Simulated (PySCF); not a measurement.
methyl formate (C2H4O2), SMILES COC=O. Atoms are numbered in the order given.

```xyz
8

C     -0.3946    -1.3589     0.0000
O      0.7257    -0.4740     0.0000
C      0.4328     0.8286     0.0000
O     -0.6740     1.2906     0.0000
H     -1.0164    -1.1976    -0.8936
H      0.0172    -2.3755     0.0000
H     -1.0164    -1.1976     0.8936
H      1.3730     1.4191     0.0000
```
Charge 0, spin multiplicity 1.

Coordinates come from a ωB97X-D3(BJ)/def2-SVP optimisation. The values are those of a single conformer.

Method: B3LYP/def2-TZVPD (PySCF).

Atomic charges (e):

```csv
atom,meta-Löwdin,IAO
C1,-0.12,-0.20
O2,___,-0.34
C3,___,0.41
O4,-0.44,-0.46
H5,0.12,0.15
H6,0.13,0.16
H7,0.12,0.15
H8,___,0.13
```

**Question.** Complete the blanks. (An estimate is asked for; the answer gives what the named calculation found.)

**Answer.** 
- O2, meta-Löwdin: -0.32
- C3, meta-Löwdin: 0.43
- H8, meta-Löwdin: 0.09
